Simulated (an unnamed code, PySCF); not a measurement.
Wanted: the gas-phase enthalpy of formation of C[SiH](C)C [trimethylsilane] at 298 K. Reaction (SMILES): C[SiH](C)C [trimethylsilane] + 2 [SiH4] (SiH4) → 3 C[SiH3]; bond separation energy.

Geometries: B3LYP-D3(BJ)/def2-TZVP minima from the unnamed code. Valence correlation only, unless marked. UHF or UKS for open shells. No spin-orbit coupling. No relativistic terms. CBS marks a two-point X^-3 extrapolation of the correlation energy; Hartree-Fock from the larger set. The bracket is a focal-point correction in the basis named. Thermal terms are rigid-rotor harmonic-oscillator values from B3LYP-D3(BJ) frequencies (unnamed code or PySCF) at 298.15 K and 1 atm. 1 Eh = 627.5095 kcal/mol. PBE is always shown; the other two functionals were drawn at random. The atomisation route leaves out scalar relativity and anharmonic zero-point terms, the atoms' spin-orbit terms, and in the frozen-core level the core correlation. Atomic data: G2/97 table in ASE, which holds older values for B and Si.

Tabulated enthalpies of formation of the partners: C[SiH3] -7.0 kcal/mol, G2/97 table; [SiH4] (SiH4) 8.2 kcal/mol, G2/97 table. G2/97 and CRC values are older and not checked against later work.

```tsv
level	computed ΔH of the reaction (kcal/mol)	ΔHf by atomisation and measured atoms (kcal/mol)
PBE/def2-TZVPD (unnamed code)	0.7	-36.8
B3LYP-D3(BJ)/def2-TZVPD (unnamed code + dftd3)	1.6	-37.6
PBE0-D4/def2-TZVPD (unnamed code + dftd4)	1.5	-35.8
RI-MP2/CBS(cc-pV(T+d)Z,cc-pV(Q+d)Z)+[CCSD(T)-MP2]/cc-pV(T+d)Z (unnamed code)	1.7	-37.7
```

Q: Derive ΔHf from the reaction at each level, and compare how far the levels part by the two routes.

A: 
The partners sum to -37.4 kcal/mol (products minus other reactants), so ΔHf = (-37.4 - ΔH):
- PBE/def2-TZVPD: -38.1
- B3LYP-D3(BJ)/def2-TZVPD: -39.0
- PBE0-D4/def2-TZVPD: -38.9
- RI-MP2/CBS(cc-pV(T+d)Z,cc-pV(Q+d)Z)+[CCSD(T)-MP2]/cc-pV(T+d)Z: -39.1
All levels span 1.0 kcal/mol by the reaction and 1.9 by atomisation; without PBE they span 0.2 and 1.9. The target has no sound value in the tables used.
